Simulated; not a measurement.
Input file:

```yaml
crystal:
  periodic: [false, false, false]
  atoms:
    - {symbol: Si, position_ang: [0.000000, 0.000000, 1.334378]}
    - {symbol: B, position_ang: [0.000000, 0.000000, -4.184622]}
    - {symbol: H, position_ang: [0.000000, 0.000000, 2.850243]}
basis:
  gaussian: {orbitals: cc-pVDZ}
correlation: {method: sc_nevpt2, electrons: outside_noble_gas, active_space: {window: {electrons: 4, orbitals: 4}}}
accuracy: high
```

```sh
$ dft run in.yaml --threads 1 --pin off --events-out ev --progress --plain --max-ram 2393MiB
```

Log:

```
667 factors; integrals over basis functions are off by at most 3.4e-9 eV
mean field evaluation 1: about -8535.8845 eV, gradient 1.2e1 eV
mean field evaluation 2: about -8535.8868 eV, gradient 1.2e1 eV
mean field evaluation 4: about -8533.5338 eV, gradient 2.0e1 eV
mean field evaluation 8: about -8539.1590 eV, gradient 1.4e0 eV
mean field evaluation 16: about -8539.1828 eV, gradient 2.3e-6 eV
mean field evaluation 32: about -8539.1920 eV, gradient 1.4e-3 eV
mean field evaluation 64: about -8539.0819 eV, gradient 1.4e-6 eV
mean field evaluation 96: about -8539.1828 eV, gradient 4.2e-2 eV
mean field evaluation 128: about -8539.1916 eV, gradient 3.9e-2 eV
mean field evaluation 160: about -8539.1918 eV, gradient 3.5e-2 eV
mean field -8539.19200790 eV, -313.8095182179 hartree, gradient 6.9e-8 eV, S^2 0.000000; 12 other end points of the search recorded, 0 dependent functions left out; unrestricted orbitals would lower it
reference -8539.18284080 eV, -313.8091813334 hartree; 10, 10 occupied and 27, 27 virtual orbitals, 667 factors
state -8543.56203626 eV, -313.9701137982 hartree
state -8543.56203626 eV, -313.9701137982 hartree; corrected -8546.17523156 eV, -314.0661469542 hartree
state -8543.54021066 eV, -313.9693117223 hartree
state -8543.54021066 eV, -313.9693117223 hartree; corrected -8546.18581693 eV, -314.0665359593 hartree
state -8543.54021066 eV, -313.9693117223 hartree; corrected -8546.18581693 eV, -314.0665359593 hartree
WARN: the results are in doubt because another end's mean lies 0.022 eV lower, and its corrected mean 0.011 eV higher
Total energy: -8546.18581693 eV, -314.0665359593 hartree
In doubt: another end's mean lies 0.022 eV lower, and its corrected mean 0.011 eV higher
```

Natural occupations: 1.9357 1.0000 1.0000 0.0643.

Ran on 1 thread of Arm Neoverse V1, shared host: 6.5 s wall, 0.23 GiB peak host memory.
